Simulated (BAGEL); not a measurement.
**One shape, several levels: H2NO (SMILES N[O])**

Wanted: a comparison of 3 runs (UHF/STO-3G, UHF/3-21G, UHF/def2-SVP) of H2NO. 

The calculation is run with BAGEL 1.2.2.

2 further runs of the same task are left out: 1 that didn't finish, 1 set aside as unsound or not needed.

### Step 1. The system as given

H2NO has 4 atoms, charge 0, and is taken as a doublet. SMILES: `N[O]`. The shape is that of a GFN2-xTB optimisation.

Bond lengths: N1–O2 1.277 Å, N1–H3 1.017 Å, N1–H4 1.017 Å. Angles: O2–N1–H3 118.4°, O2–N1–H4 118.4°, H3–N1–H4 119.4°.

### Step 2. A single-point energy at UHF/STO-3G (density fitting with qzvpp-jkfit) (run 1)

Contents of job.json:

```json
{ "bagel": [

{
  "title": "molecule",
  "basis": "sto-3g",
  "df_basis": "qzvpp-jkfit",
  "angstrom": true,
  "geometry": [
    { "atom": "N", "xyz": [      -0.015110,       0.041110,      -0.107550 ] },
    { "atom": "O", "xyz": [       0.804330,       0.357230,       0.819800 ] },
    { "atom": "H", "xyz": [      -0.968410,       0.390510,      -0.050090 ] },
    { "atom": "H", "xyz": [       0.179190,      -0.788850,      -0.662160 ] }
  ]
},

{ "title": "uhf", "nopen": 1 },

{ "title": "print", "file": "orbitals.molden", "orbitals": true }

]}
```

The run is started by

```bash
BAGEL_NUM_THREADS=1 BAGEL job.json > job.out
```

The log of the run:

```text
* using 1 threads per process

  ===============================================================
  ===============================================================

  *** Geometry ***

  { "atom" : "N", "xyz" : [     -0.028554,      0.077687,     -0.203240 ] },
  { "atom" : "O", "xyz" : [      1.519963,      0.675067,      1.549197 ] },
  { "atom" : "H", "xyz" : [     -1.830030,      0.737957,     -0.094656 ] },
  { "atom" : "H", "xyz" : [      0.338620,     -1.490710,     -1.251301 ] },

  Number of auxiliary basis functions:      190

  Since a DF basis is specified, we compute 2- and 3-index integrals:
    o Being stored without compression. Storage requirement is 0.000 GB

  Number of basis functions:       12
  Number of electrons      :       17

    * METHOD: MOLECULE                             0.03

  *** Open-shell HF ***

  === Nuclear Repulsion ===
    35.0747341112

      * DIIS with orbital gradients will be used.

  === UHF iteration (sto-3g) ===
      0       -128.54264168          0.08774992           0.00
      1       -128.64254352          0.04268671           0.00
      2       -128.66297261          0.01405286           0.00
      3       -128.66884100          0.00987377           0.00
      4       -128.67427825          0.00235496           0.00
      5       -128.67456052          0.00072592           0.00
      6       -128.67458958          0.00023448           0.00
      7       -128.67459419          0.00009081           0.00
      8       -128.67459542          0.00001624           0.00
      9       -128.67459542          0.00000310           0.00
     10       -128.67459545          0.00000139           0.00
     11       -128.67459545          0.00000050           0.00
     12       -128.67459545          0.00000015           0.00
     13       -128.67459545          0.00000005           0.00
     14       -128.67459545          0.00000001           0.00
     15       -128.67459545          0.00000001           0.00
    * SCF iteration converged.

    * S^2 (UHF) is 0.7520

    * Permanent dipole moment:
           (    0.529844,     0.337787,     0.342599) a.u.

    * METHOD: UHF                                  0.06

    * METHOD: PRINT                                0.00

  ===============================================================
```

Run time: 0.2 s. Hardware: 1 thread of Arm Neoverse V1, shared host.

### Step 3. A single-point energy at UHF/3-21G (density fitting with qzvpp-jkfit) (run 2)

Contents of calc.json:

```json
{ "bagel" : [

{
  "title" : "molecule",
  "basis" : "3-21g",
  "df_basis" : "qzvpp-jkfit",
  "angstrom" : true,
  "geometry" : [
    { "atom" : "N", "xyz" : [      -0.015110,       0.041110,      -0.107550 ] },
    { "atom" : "O", "xyz" : [       0.804330,       0.357230,       0.819800 ] },
    { "atom" : "H", "xyz" : [      -0.968410,       0.390510,      -0.050090 ] },
    { "atom" : "H", "xyz" : [       0.179190,      -0.788850,      -0.662160 ] }
  ]
},

{ "title" : "uhf", "nopen" : 1 },

{ "title" : "print", "file" : "orbitals.molden", "orbitals" : true }

]}
```

The run is started by

```bash
BAGEL_NUM_THREADS=1 BAGEL calc.json > calc.out
```

The log of the run:

```text
* using 1 threads per process

  ===============================================================
  ===============================================================

  *** Geometry ***

  { "atom" : "N", "xyz" : [     -0.028554,      0.077687,     -0.203240 ] },
  { "atom" : "O", "xyz" : [      1.519963,      0.675067,      1.549197 ] },
  { "atom" : "H", "xyz" : [     -1.830030,      0.737957,     -0.094656 ] },
  { "atom" : "H", "xyz" : [      0.338620,     -1.490710,     -1.251301 ] },

  Number of auxiliary basis functions:      190

  Since a DF basis is specified, we compute 2- and 3-index integrals:
    o Being stored without compression. Storage requirement is 0.001 GB

  Number of basis functions:       22
  Number of electrons      :       17

    * METHOD: MOLECULE                             0.03

  *** Open-shell HF ***

  === Nuclear Repulsion ===
    35.0747341112

      * DIIS with orbital gradients will be used.

  === UHF iteration (3-21g) ===
      0       -129.56691559          0.07829628           0.00
      1       -129.62631828          0.05336722           0.00
      2       -129.64396723          0.03361550           0.00
      3       -129.65603291          0.00701902           0.00
      4       -129.65884708          0.00492656           0.00
      5       -129.66077019          0.00281952           0.00
      6       -129.66158506          0.00030075           0.00
      7       -129.66160127          0.00014765           0.00
      8       -129.66160772          0.00008030           0.00
      9       -129.66161082          0.00004030           0.00
     10       -129.66161218          0.00000687           0.00
     11       -129.66161219          0.00000376           0.00
     12       -129.66161221          0.00000219           0.00
     13       -129.66161222          0.00000092           0.00
     14       -129.66161222          0.00000029           0.00
     15       -129.66161222          0.00000017           0.00
     16       -129.66161222          0.00000006           0.00
     17       -129.66161222          0.00000002           0.00
     18       -129.66161222          0.00000001           0.00
    * SCF iteration converged.

    * S^2 (UHF) is 0.7560

    * Permanent dipole moment:
           (    0.797822,     0.461405,     0.606863) a.u.

    * METHOD: UHF                                  0.08

    * METHOD: PRINT                                0.00

  ===============================================================
```

Wall time 0.22 s (1 thread of Arm Neoverse V1, shared host).

### Step 4. The energy at UHF/def2-SVP (density fitting with qzvpp-jkfit) (run 3)

Contents of calc.json:

```json
{ "bagel": [

{
  "title": "molecule",
  "basis": "svp",
  "df_basis": "qzvpp-jkfit",
  "geometry": [
    { "atom": "N", "xyz": [    -0.02855376,     0.07768664,    -0.20324004 ] },
    { "atom": "O", "xyz": [     1.51996341,     0.67506686,     1.54919748 ] },
    { "atom": "H", "xyz": [    -1.83002968,     0.73795695,    -0.09465638 ] },
    { "atom": "H", "xyz": [     0.33862002,    -1.49071045,    -1.25130105 ] }
  ]
},

{ "title": "uhf", "nopen": 1 },

{ "title": "print", "file": "orbitals.molden", "orbitals": true }

]}
```

The run is started by

```bash
BAGEL_NUM_THREADS=1 BAGEL calc.json > calc.out
```

The log of the run:

```text
* using 1 threads per process

  ===============================================================
  ===============================================================

  *** Geometry ***

  { "atom" : "N", "xyz" : [     -0.028554,      0.077687,     -0.203240 ] },
  { "atom" : "O", "xyz" : [      1.519963,      0.675067,      1.549197 ] },
  { "atom" : "H", "xyz" : [     -1.830030,      0.737957,     -0.094656 ] },
  { "atom" : "H", "xyz" : [      0.338620,     -1.490710,     -1.251301 ] },

  Number of auxiliary basis functions:      190

  Since a DF basis is specified, we compute 2- and 3-index integrals:
    o Being stored without compression. Storage requirement is 0.002 GB

  Number of basis functions:       38
  Number of electrons      :       17

    * METHOD: MOLECULE                             0.03

  *** Open-shell HF ***

  === Nuclear Repulsion ===
    35.0747341739

      * DIIS with orbital gradients will be used.

  === UHF iteration (svp) ===
      0       -130.18570902          0.04961323           0.00
      1       -130.25265800          0.03293521           0.00
      2       -130.27127645          0.02176403           0.00
      3       -130.28640403          0.00412106           0.00
      4       -130.28822050          0.00283191           0.00
      5       -130.28995817          0.00199391           0.00
      6       -130.29142832          0.00036930           0.00
      7       -130.29146646          0.00013874           0.00
      8       -130.29147916          0.00007711           0.00
      9       -130.29148459          0.00002918           0.00
     10       -130.29148667          0.00001439           0.00
     11       -130.29148689          0.00000474           0.00
     12       -130.29148689          0.00000204           0.00
     13       -130.29148690          0.00000111           0.00
     14       -130.29148690          0.00000040           0.00
     15       -130.29148690          0.00000013           0.00
     16       -130.29148690          0.00000006           0.00
     17       -130.29148690          0.00000003           0.00
     18       -130.29148690          0.00000001           0.00
     19       -130.29148690          0.00000001           0.00
    * SCF iteration converged.

    * S^2 (UHF) is 0.7616

    * Permanent dipole moment:
           (    0.796003,     0.436612,     0.651229) a.u.

    * METHOD: UHF                                  0.13

    * METHOD: PRINT                                0.00

  ===============================================================
```

It took 0.3 s on 1 thread of Arm Neoverse V1, shared host.

### Step 5. All runs side by side

```csv
run,level,energy (Eh),dipole moment (D),⟨S²⟩,wall time
1,UHF/STO-3G (density fitting with qzvpp-jkfit),-128.674595,1.82,0.752,0.2 s
2,UHF/3-21G (density fitting with qzvpp-jkfit),-129.661612,2.80,0.756,0.22 s
3,UHF/def2-SVP (density fitting with qzvpp-jkfit),-130.291487,2.84,0.762,0.3 s
```

### Step 6. Results

| quantity | value |
| --- | --- |
| run 3: total energy | -130.29149 Eh |
| run 3: dipole moment | 2.84 D |
| run 3: ⟨S²⟩ | 0.762 |

**Reading.** The dipole moment (its size) runs from 1.82 D (UHF/STO-3G) to 2.84 D (UHF/def2-SVP). In run 1 the basis is minimal, so the values are rough. All runs together took 0.72 s, the longest 0.3 s.
